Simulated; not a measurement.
# BN (boron nitride) at 6 levels

Aim: a comparison of 6 runs (UHF/6-31G, U-r2SCAN0/3-21G, UB3LYP/3-21G, UBLYP/3-21G, USVWN5/3-21G, UMP2/3-21G) of BN (boron nitride). 

The calculation is run with an electronic-structure code.

66 further runs of the same task are left out: 66 set aside as unsound or not needed.

## 1. The structure to begin with

The species is BN (2 atoms), meant as a triplet with charge 0. SMILES: `B#N`. The N2–B1 distance was set to 1.903 Å, away from the relaxed value.

Bond lengths: B1–N2 1.903 Å.

## 2. The energy at UHF/6-31G (run 1)

The input, job.yaml:

```yaml
crystal:
  periodic: [false, false, false]
  atoms:
    - symbol: B
      position_ang: [0.000000, 0.000000, -0.634170]
    - symbol: N
      position_ang: [0.000000, 0.000000, 1.268430]
basis:
  gaussian: {orbitals: 6-31G}
magnetization: {spin_polarized: true, initial_magnetization: 2}
hamiltonian: {xc: hf}
accuracy: high
```

The run is started by

```bash
dft run job.yaml --threads 1 --pin off --max-ram 2610MiB --events-out events.jsonl --progress --plain --runs-dir runs
```

The program printed:

```text
Warning: RAYON_NUM_THREADS=1 ignored (pool sized by the plan → 1); use --threads N
Functional definition: HF
  name "HF"
  exchange = exact_x
  correlation = 0
419 factors; integrals over basis functions are off by at most 3.0e-9 eV
mean field evaluation 1: about -2143.1963 eV, gradient 1.7e1 eV
mean field evaluation 2: about -2143.1982 eV, gradient 1.7e1 eV
mean field evaluation 4: about -2145.8874 eV, gradient 2.7e0 eV
mean field evaluation 8: about -2146.1207 eV, gradient 1.1e0 eV
mean field evaluation 16: about -2146.9130 eV, gradient 3.8e-4 eV
mean field evaluation 32: about -2147.3089 eV, gradient 1.9e-7 eV
mean field evaluation 64: about -2147.0951 eV, gradient 1.2e0 eV
mean field evaluation 96: about -2145.5998 eV, gradient 1.1e0 eV
mean field evaluation 128: about -2146.9200 eV, gradient 6.1e-1 eV
mean field evaluation 160: about -2145.3885 eV, gradient 2.7e0 eV
mean field evaluation 192: about -2141.6057 eV, gradient 1.0e1 eV
mean field -2147.30890570 eV, -78.9121467863 hartree, gradient 2.5e-8 eV, S^2 2.435399; 10 other end points of the search recorded, 0 dependent functions left out
reference -2147.30890570 eV, -78.9121467863 hartree; 7, 5 occupied and 11, 13 virtual orbitals, 419 factors
Total energy: -2147.30890570 eV, -78.9121467863 hartree
```

Wall time 0.16 s (1 thread of AMD EPYC 9R45 (Zen 5), shared host).

## 3. The energy at U-r2SCAN0/3-21G (run 2)

The input, in.yaml:

```yaml
crystal:
  periodic: [false, false, false]
  atoms:
    - {symbol: B, position_ang: [0.000000, 0.000000, -0.634170]}
    - {symbol: "N", position_ang: [0.000000, 0.000000, 1.268430]}
basis:
  gaussian:
    orbitals: 3-21G.json
magnetization:
  spin_polarized: true
  initial_magnetization: 2
hamiltonian:
  xc: {name: r2SCAN0}
accuracy: high
```

The basis set 3-21G is read from a file made from the Basis Set Exchange's data (not shown).

The run is started by

```bash
dft run in.yaml --threads 1 --pin off --max-ram 2610MiB --events-out events.jsonl --progress --plain --runs-dir runs
```

The program printed:

```text
Warning: RAYON_NUM_THREADS=1 ignored (pool sized by the plan → 1); use --threads N
Functional definition: r2SCAN0
  name "r2SCAN0"
  parameter a = 0.25
  parameter k0 = 0.174
  parameter k1 = 0.065
  parameter a1 = 4.9479
  exchange = (1 - a)*r2scan_x(k0 = k0, k1 = k1, a1 = a1) + a*exact_x
  correlation = r2scan_c
385 factors; integrals over basis functions are off by at most 7.5e-9 eV
mean field evaluation 1: about -2141.5791 eV, gradient 2.1e1 eV
mean field evaluation 2: about -2092.8524 eV, gradient 8.1e1 eV
mean field evaluation 4: about -2144.6328 eV, gradient 1.6e0 eV
mean field evaluation 8: about -2144.8404 eV, gradient 4.3e-1 eV
mean field evaluation 16: about -2144.8558 eV, gradient 2.7e-3 eV
mean field evaluation 32: about -2144.9076 eV, gradient 5.2e-1 eV
mean field evaluation 64: about -2144.3063 eV, gradient 4.3e0 eV
mean field -2145.30003129 eV, -78.8383220134 hartree, gradient 2.5e-8 eV, S^2 2.143022; 6 other end points of the search recorded, 0 dependent functions left out
reference -2145.30003189 eV, -78.8383220354 hartree; 7, 5 occupied and 11, 13 virtual orbitals, 385 factors
Total energy: -2145.30003189 eV, -78.8383220354 hartree
```

Run time: 1.6 s. Hardware: 1 thread of AMD EPYC 9R45 (Zen 5), shared host; peak memory 0.16 GiB.

Runs 3 to 5 aren't shown in full; the table further down has their settings and results.

## 4. The energy at UMP2/3-21G (run 6)

The input, input.yaml:

```yaml
crystal:
  periodic: [false, false, false]
  atoms:
    - {symbol: B, position_ang: [0.000000, 0.000000, -0.634170]}
    - {symbol: N, position_ang: [0.000000, 0.000000, 1.268430]}
basis:
  gaussian:
    orbitals: 3-21G.json
correlation:
  method: mp2
  frozen_orbitals: {B: 1, "N": 1}
magnetization:
  spin_polarized: true
  initial_magnetization: 2
accuracy: high
```

The basis set 3-21G is read from a file made from the Basis Set Exchange's data (not shown).

The run is started by

```bash
dft run input.yaml --threads 1 --pin off --max-ram 2610MiB --events-out events.jsonl --progress --plain --runs-dir runs
```

The program printed:

```text
Warning: RAYON_NUM_THREADS=1 ignored (pool sized by the plan → 1); use --threads N
Functional definition: HF
  name "HF"
  exchange = exact_x
  correlation = 0
385 factors; integrals over basis functions are off by at most 7.5e-9 eV
mean field evaluation 1: about -2132.6219 eV, gradient 1.5e1 eV
mean field evaluation 2: about -2132.6229 eV, gradient 1.5e1 eV
mean field evaluation 4: about -2134.7363 eV, gradient 2.6e0 eV
mean field evaluation 8: about -2134.7596 eV, gradient 1.9e0 eV
mean field evaluation 16: about -2135.8627 eV, gradient 2.7e-3 eV
mean field evaluation 32: about -2136.1984 eV, gradient 1.5e-5 eV
mean field evaluation 64: about -2136.1314 eV, gradient 3.2e-3 eV
mean field evaluation 96: about -2135.8627 eV, gradient 2.6e-8 eV
mean field evaluation 128: about -2136.1704 eV, gradient 6.4e-1 eV
mean field evaluation 160: about -2135.8627 eV, gradient 4.5e-5 eV
mean field evaluation 192: about -2134.9317 eV, gradient 1.5e0 eV
mean field -2136.19840666 eV, -78.5038434774 hartree, gradient 4.4e-8 eV, S^2 2.415943; 17 other end points of the search recorded, 0 dependent functions left out
2 core orbitals not correlated: weight in the atoms' cores, before any rotation towards them, 1.000 or more for the frozen orbitals, at most 0.000 for the correlated occupied ones
reference -2136.19840666 eV, -78.5038434774 hartree; 5, 3 occupied and 11, 13 virtual orbitals, 385 factors
second order -2.12646561 eV of doubles, -0.00000000 eV of singles
Total energy: -2138.32487227 eV, -78.5819896472 hartree
```

Run time: 0.16 s. Hardware: 1 thread of AMD EPYC 9R45 (Zen 5), shared host.

## 5. The series

```
run            level  frozen core orbitals  energy (Eh)   ⟨S²⟩  wall time
  1        UHF/6-31G                     –   -78.912147  2.435     0.16 s
  2  U-r2SCAN0/3-21G                     –   -78.838322  2.143      1.6 s
  3     UB3LYP/3-21G                     –   -78.895865  2.012     0.66 s
  4      UBLYP/3-21G                     –   -78.876366  2.008     0.68 s
  5     USVWN5/3-21G                     –   -78.141585  2.013     0.34 s
  6       UMP2/3-21G                     2   -78.581990  2.416     0.16 s
```

## 6. What came out

| quantity | value |
| --- | --- |
| run 6: total energy | -78.58199 Eh |
| run 6: correlation energy (2 core orbitals frozen) | -78.1 mEh |
| run 6: ⟨S²⟩ of the reference determinant | 2.416 |

Totals of different functionals can't be ranked against each other. Spin contamination of the reference: run 1 ⟨S²⟩ = 2.44, run 6 ⟨S²⟩ = 2.42, run 2 ⟨S²⟩ = 2.14. All runs together took 3.6 s, the longest 1.6 s.
